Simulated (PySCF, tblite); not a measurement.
Species: C4H6Cl (doublet state).
Numbering: `[CH2:1]/[CH:2]=[CH:3]/[CH2:4][Cl:5]` (hydrogens: H6, H7 on C1; H8 on C2; H9 on C3; H10, H11 on C4)

Structure optimised with GFN2-xTB, isolated species. This method treats the open shell by occupation alone, without spin polarisation.

What internal coordinates does the optimisation give?

```tsv
bond	length (bohr)
C1–C2	2.579
C2=C3	2.616
C3–C4	2.765
C4–Cl5	3.474
C1–H6	2.033
C1–H7	2.030
C2–H8	2.047
C3–H9	2.040
C4–H10, C4–H11	2.056
```

Bonds in one row agree within 0.02 bohr and their mean is given. A selection of angles:
```tsv
angle	degrees
C2–C1–H6	121.0
C2–C1–H7	121.6
H6–C1–H7	117.3
C1–C2–C3	124.2
C1–C2–H8	118.4
C3–C2–H8	117.4
C2–C3–C4	123.1
C2–C3–H9	119.2
C4–C3–H9	117.4
C3–C4–Cl5	109.3
C3–C4–H10	113.3
Cl5–C4–H10	104.2
Cl5–C4–H11	105.1
H10–C4–H11	111.2
```

Torsions: C1–C2–C3–C4 -177° (antiperiplanar); C2–C3–C4–Cl5 99° (anticlinal). The mirror-image conformer, all signs reversed, is as good.

Of the pairs four or more bonds apart, H8···H11 is among the closest relative to their van der Waals radii: 2.42 Å, 101 % of the sum of Bondi's values. C2 (carbon bonded to 2 C and H) is planar (angles 124.2°, 118.4° and 117.4°, sum 360.0°, 0.00 Å off the plane of its three neighbours). C1 (carbon bonded to C and 2 H) is planar (angles 121.6°, 121.0° and 117.3°, sum 360.0°, 0.00 Å off the plane of its three neighbours). The 3 C–C bonds span 1.365 Å (C1–C2, drawn single in a drawing that doesn't fit all lengths) to 1.463 Å (C3–C4, drawn single in a drawing that doesn't fit all lengths), a spread of 0.098 Å. C3 (carbon bonded to 2 C and H) is planar (angles 123.1°, 119.2° and 117.4°, sum 359.8°, 0.03 Å off the plane of its three neighbours).

Point group: C1 (no symmetry element, even within 0.4 Å). Its GFN2-xTB frequencies are all real (lowest 67 cm⁻¹). Torsions: H–C1–C2–C3 1° and 180°, C2–C3–C4–Cl5 99°.

The numbers are calculated, not measured.

One of the runs behind this (11 atoms in its input) needed 42 s of wall time on one thread (processor not recorded).
